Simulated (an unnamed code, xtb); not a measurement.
## AlH6Si2: which of two isomers lies lower

Structure I is `[SiH2][AlH][SiH3]`, a doublet and structure II is `[AlH][SiH2][SiH3]`, a doublet. Both are isolated molecules in the gas phase, relaxed with B3LYP-D3(BJ)/def2-SVP; the shapes shown needn't be the lowest conformers.

I (Å):

```
atom    x (Å)    y (Å)    z (Å)
  Al   2.1095  -1.4799  -1.4628
  Si  -0.1953  -2.0463  -1.6039
  Si   2.8688  -0.2774   0.5358
   H  -0.8640  -2.7718  -2.7242
   H  -1.2015  -1.7152  -0.5523
   H   3.0532  -1.9032  -2.6653
   H   3.9230  -1.0498   1.2669
   H   3.4625   1.0500   0.1776
   H   1.7446  -0.0285   1.4904
```

II (Å):

```xyz
9

Al   -0.0359   -2.8533   -1.6826
Si    1.6675   -1.0480   -1.7044
Si    2.1591   -0.3106    0.4794
H     0.1899   -4.0615   -0.6454
H     1.2356    0.1241   -2.5279
H     2.9327   -1.5767   -2.3144
H     2.7615   -1.4319    1.2598
H     0.8979    0.1091    1.1636
H     3.1046    0.8463    0.4899
```

Problem. Which of the two would you expect CCSD(T)/def2-SVP + ΔMP2/def2-TZVPP electronic energies to favour?

Solution. Too close to call at this level: CCSD(T)/def2-SVP + ΔMP2/def2-TZVPP gives E(II) − E(I) = +0.44 kcal/mol.

How the difference moves with the method:

```json
{"level": "B3LYP-D3(BJ)/def2-SVP", "geometry": "B3LYP-D3(BJ)/def2-SVP", "E(II) − E(I) (kcal/mol)": "−0.22", "departure from the last row (kcal/mol)": "−0.66", "job, with rough time for the two": "optimisation, 3.1 min"}
{"level": "HF/def2-SVP", "geometry": "B3LYP-D3(BJ)/def2-SVP", "E(II) − E(I) (kcal/mol)": "−0.19", "departure from the last row (kcal/mol)": "−0.63", "job, with rough time for the two": "part of the CCSD(T) run"}
{"level": "MP2/def2-SVP", "geometry": "B3LYP-D3(BJ)/def2-SVP", "E(II) − E(I) (kcal/mol)": "−0.67", "departure from the last row (kcal/mol)": "−1.10", "job, with rough time for the two": "part of the CCSD(T) run"}
{"level": "CCSD(T)/def2-SVP", "geometry": "B3LYP-D3(BJ)/def2-SVP", "E(II) − E(I) (kcal/mol)": "+0.43", "departure from the last row (kcal/mol)": "−0.01", "job, with rough time for the two": "single point"}
{"level": "CCSD(T)/def2-SVP + ΔMP2/def2-TZVPP", "geometry": "B3LYP-D3(BJ)/def2-SVP", "E(II) − E(I) (kcal/mol)": "+0.44", "departure from the last row (kcal/mol)": "", "job, with rough time for the two": "single point, 21 s"}
```

As drawn, II has 1 Si–Si in place of 1 Al–Si.

The largest departure from CCSD(T)/def2-SVP + ΔMP2/def2-TZVPP is that of MP2/def2-SVP, 1.10 kcal/mol. Levels run at GFN2-xTB geometries aren't shown. The last row adds to CCSD(T) the change of the MP2 difference between the two basis sets, here +0.01 kcal/mol.

With harmonic frequencies from B3LYP-D3(BJ)/def2-SVP (ideal gas, rigid rotor, one conformer each, 400 K, 1 atm): on the last row, ΔE + ΔZPE = +0.90 kcal/mol. A mode under 50 cm⁻¹ makes harmonic enthalpies and free energies unreliable, so none is given.

Open shells are spin-unrestricted. The correlated steps freeze 15 core orbitals. Run with the unnamed code; the last row on 2 threads of Intel(R) Xeon(R) Platinum 8259CL CPU @ 2.50GHz (Skylake/Cascade Lake) on a shared host.
